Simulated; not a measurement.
Reaction: CH4N- (SMILES N[CH2-]) → CH4N- (SMILES C[NH-])
Each species at its own B3LYP-D3(BJ)/def2-TZVP minimum.

Total energies in hartree. Open shells are spin-unrestricted; no spin-orbit coupling. Correlated methods leave the cores frozen. No relativity.

```csv
species,HF/aug-cc-pVTZ,CCSD(T)/aug-cc-pVTZ,HF/aug-cc-pVQZ,CCSD(T)/aug-cc-pVQZ,CCSD(T)/aug-cc-pVDZ,CCSDT(Q)/aug-cc-pVDZ
1: CH4N- (SMILES [CH2-]N),-94.55979,-95.02660,-94.56550,-95.05117,-94.93712,-94.93869
2: CH4N- (SMILES C[NH-]),-94.58261,-95.04922,-94.58835,-95.07407,-94.95982,-94.96131
```

Question: Work out the isomerisation energy (0 K, harmonic B3LYP-D3(BJ) zero-point energies) in kJ/mol: take Hartree-Fock from aug-cc-pVQZ, extrapolate the CCSD(T) correlation energy as X^-3 (X = 3, 4), and add CCSDT(Q) - CCSD(T) in aug-cc-pVDZ. The further terms named in the bracket sum to -0.00117 hartree. 1 hartree = 2625.5 kJ/mol.

Answer: 
Species 1: correlation (64·(-0.48567) - 27·(-0.46681))/37 = -0.49943; step -0.00157; E1 = -94.56550 + (-0.49943) + (-0.00157) = -95.06650
Species 2: correlation (64·(-0.48572) - 27·(-0.46661))/37 = -0.49967; step -0.00149; E2 = -94.58835 + (-0.49967) + (-0.00149) = -95.08951
-1·E1 +1·E2 -0.00117 = -0.02418 hartree = -63.5 kJ/mol.
